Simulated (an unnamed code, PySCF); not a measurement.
Breaking the C1–C2 bond in C2H4O (SMILES CC=O) (multiplicity 1 held, fragments rigid). Energies count from the point at 1.500 Å.
Geometry at that point (charge 0, multiplicity 1):
```xyz
7

C     -1.15038     0.20769    -0.11332
C      0.31867     0.27536     0.18408
O      1.11090    -0.59345    -0.07078
H     -1.43029     1.04636    -0.75764
H     -1.71562     0.32455     0.81604
H     -1.40678    -0.73523    -0.59230
H      0.65573     1.21360     0.67553
```

Restricted levels (R-, RO-) in cc, def2 and unpolarised 6-31G sets keep to the state of the molecule at rest. Unrestricted levels (U-) break spin symmetry where that is lower. Levels need not reach the same state.

Rows in 6-31G* carry no dispersion term and start afresh at each structure (6-31G* with six Cartesian d functions).

The values were computed with the unnamed code; PySCF for 6-31G* rows.

Problem. One of these levels gives 707.2 kJ/mol for the energy at R = 4.801 Å. Which one is it?
A. U-HF/cc-pVTZ
B. U-r2SCAN/cc-pVTZ
C. R-HF/6-31G*
D. R-wB97X-V/cc-pVTZ

Solution. D, R-wB97X-V/cc-pVTZ. The others give 858.0 (R-HF/6-31G*), 318.2 (U-HF/cc-pVTZ), 391.6 (U-r2SCAN/cc-pVTZ)

Doubts at one or more of the structures used: a restricted determinant that unrestricted orbitals would lower (R-HF/6-31G*, R-wB97X-V/cc-pVTZ); a spin-contaminated determinant (U-HF/cc-pVTZ, U-r2SCAN/cc-pVTZ).
